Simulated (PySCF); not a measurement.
Compound: 2-methyl-3-butenenitrile, C5H7N.
Cartesian coordinates in Å at the PBE0-D3(BJ)/def2-SVP level; atoms count from 1:
```
atom  x, y, z in Å
C1     1.8399   -1.0062   -0.0022
C2     0.7734   -0.3473    0.4458
C3    -0.4213    0.0095   -0.4035
C4    -1.6999   -0.6864    0.0812
C5    -0.6053    1.4648   -0.4242
N6    -0.7571    2.6121   -0.4166
H7     1.9260   -1.3159   -1.0488
H8     2.6700   -1.2592    0.6617
H9     0.7142   -0.0419    1.4972
H10   -0.2161   -0.2978   -1.4433
H11   -1.9323   -0.3984    1.1170
H12   -2.5587   -0.4175   -0.5501
H13   -1.5605   -1.7760    0.0469
```

The calculation used TDDFT PBE0/def2-SVPD, vertical, gas phase, core orbitals frozen in the response (PySCF 2.14.0, density-fitted response routines).

Ground-to-excited transition dipoles (e·a0, same axes as the geometry; the sign carries no meaning), for the states with f of 0.002 or more among the lowest 6:

```tsv
state	E (eV)	μx	μy	μz
S1	7.243	1.033	-0.664	-0.182
S2	7.380	-0.125	0.350	0.015
S3	7.441	0.410	0.030	-0.034
S4	7.565	-0.589	0.080	0.119
S5	7.815	-0.160	-0.248	0.143
S6	8.006	-0.182	0.159	-0.079
```

(1) Work out the oscillator strengths.

(2) Which bond between heavy atoms lies closest to the direction of the S1 transition dipole?

(3) What angle do the transition dipoles of S1 and S5 make?

(4) What peak molar absorption coefficient would the strongest computed level give as a lone Gaussian band 0.3 eV wide at half height?

Results:

(1) f = (2/3) ΔE |μ|² with ΔE in hartree (27.2114 eV).

```
state  |μ|² (au)  |μ| (D)      f
   S1      1.541     3.16  0.274
   S2      0.139     0.95  0.025
   S3      0.170     1.05  0.031
   S4      0.368     1.54  0.068
   S5      0.107     0.83  0.021
   S6      0.065     0.65  0.013
```

(2) C1–C2, at 11° from it; next C2–C3 at 45°.

(3) |cos θ| = |μa·μb| / (|μa| |μb|) = 0.06, so θ ≈ 86° (taken between 0 and 90°, since the signs are arbitrary).

(4) ε(max) = 2.175×10⁸ f / FWHM, with the width in cm⁻¹. S1: 2.175×10⁸ × 0.2736 / 2420 ≈ 25000 L mol⁻¹ cm⁻¹.

One conformer stands for the species.

Time and hardware: the TDDFT PBE0/def2-SVPD run behind this (13 atoms in its input) took 46 s of wall time on one thread (processor not recorded).
